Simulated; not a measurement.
# Si2H6 (singlet): wave-function methods side by side at distance Si1–H5 along a hydrogen transfer = 1.752 Å, cc-pVDZ

The task here is to estimate one member of a computed series from the others.

The runs use an electronic-structure code, Gaussian basis; cc-pVDZ, core rule «outside noble gas», up to 10 orbitals frozen.

Plan: UHF; CCSD(T) on RHF; CCSD(T) on UHF; BCCD(T) on RHF; CISD; CCSDT(Q) on RHF; CASSCF and NEVPT2, 2 electrons in 2 orbitals; CASSCF and NEVPT2, 8 electrons in 8 orbitals.

5 further runs of the same task are left out: 4 that didn't finish, 1 set aside as unsound or not needed.

### The system

The geometry derives from fragments relaxed apart (PBE0/def2-TZVP) and kept rigid, so it is no stationary point. A hydrogen atom is moved between rigid fragments.

8 atoms, charge 0, spin multiplicity 1.

Atoms are counted from 1 here; the program's logs count them from 0.

Bond lengths: Si1–H2 1.485 Å, Si1–H3 1.485 Å, Si1–H4 1.485 Å, H5–Si6 1.547 Å, Si6–H7 1.526 Å, Si6–H8 1.526 Å. Angles: H2–Si1–H3 109.5°, H2–Si1–H4 109.5°, H3–Si1–H4 109.5°, H5–Si6–H7 113.7°, H5–Si6–H8 113.7°, H7–Si6–H8 91.2°.

The first run:

Contents of in.yaml:

```yaml
crystal:
  periodic: [false, false, false]
  atoms:
    - {symbol: Si, position_ang: [-1.620223, 0.028327, 0.000000]}
    - {symbol: H, position_ang: [-2.115095, 1.428035, 0.000001]}
    - {symbol: H, position_ang: [-2.115094, -0.671527, 1.212183]}
    - {symbol: H, position_ang: [-2.115094, -0.671527, -1.212182]}
    - {symbol: H, position_ang: [0.131777, 0.028327, 0.000000]}
    - {symbol: Si, position_ang: [1.678777, 0.028327, 0.000000]}
    - {symbol: H, position_ang: [2.290958, -0.845957, 1.090012]}
    - {symbol: H, position_ang: [2.290957, -0.845957, -1.090013]}
basis:
  gaussian: {orbitals: cc-pVDZ}
magnetization: {spin_polarized: true, initial_magnetization: 0}
hamiltonian: {xc: hf}
output: {orbitals: {seedname: orbitals}}
```

Run with:

```sh
$ dft run in.yaml --threads 1 --pin off --events-out ev --progress --plain --max-ram 2393MiB
```

Among the steps run: UHF; CCSD(T) on RHF; CCSD(T) on UHF; BCCD(T) on RHF; CISD; CCSDT(Q) on RHF; CASSCF and NEVPT2, 2 electrons in 2 orbitals; CASSCF and NEVPT2, 8 electrons in 8 orbitals.

One table of the session follows, with a row left open; its other results are not shown here.

| method | from RCCSDT(Q) (meV) |
| --- | --- |
| RHF | +7858.6 |
| UHF | +7694.0 |
| RMP2 | +1806.7 |
| UMP2 | ? |
| CISD | +1122.0 |
| RCCSD | +280.4 |
| UCCSD | +322.2 |
| RCCSD(T) | +61.1 |
| UCCSD(T) | +100.8 |
| BCCD(T) | +61.1 |
| RCCSDT | +12.8 |
| RCCSDT(Q) | 0 |
| CASSCF pair | +7320.4 |
| NEVPT2 pair | +1638.5 |
| CASSCF frontier | +6010.8 |
| NEVPT2 frontier | +1577.8 |

Estimate the missing values for UMP2.

The run gave: from RCCSDT(Q) (meV): +1978.6. In the column «from RCCSDT(Q) (meV)» it lies between RMP2 (+1806.7) and CASSCF frontier (+6010.8).

Cost: 8 timed runs behind this (inputs of 8 atoms) needed 2.8 to 77 s of wall time each (median 4.4 s), on one thread of AMD EPYC 7R43. Of these: BCCD(T)/cc-pVDZ, 2.8 s; CCSD(T)/cc-pVDZ (2 runs), 3.3 to 16 s each; CCSDT(Q)/cc-pVDZ, 77 s. This isn't a like-for-like benchmark. The hosts were shared, so the times are rough. The program was a development build.
